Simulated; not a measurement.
in.yaml

```yaml
crystal:
  periodic: [false, false, false]
  atoms:
    - {symbol: Al, position_ang: [0.000000, 0.037959, 0.699921]}
    - {symbol: C, position_ang: [0.000000, -0.140772, -1.377903]}
    - {symbol: H, position_ang: [0.000000, 0.661310, -2.316977]}
basis:
  gaussian: {orbitals: "6-31G*"}
magnetization: {spin_polarized: false, initial_magnetization: 1}
hamiltonian: {xc: {name: PBE}}
correlation: {method: bccd, electrons: valence}
output: {forces: true}
```

```sh
$ dft run in.yaml --threads 1 --pin off --events-out ev --progress --plain --max-ram 2393MiB
```

**Question.** One thing in this input was set wrong on purpose, beside settings that are merely unusual. What is the gravest fault, and what does the program do?

**Answer.** Multiplicity of wrong parity. How the run ends: refused.
```
Error: a molecule whose nuclei and cores have a total charge of 20 cannot have a net charge of 0 together with 1 unpaired electrons
```

Cost: the BCCD/6-31G* run behind this (3 atoms in its input) lasted 0.03 s of wall time on one thread of Arm Neoverse V1. The host was shared, and the program was a development build.
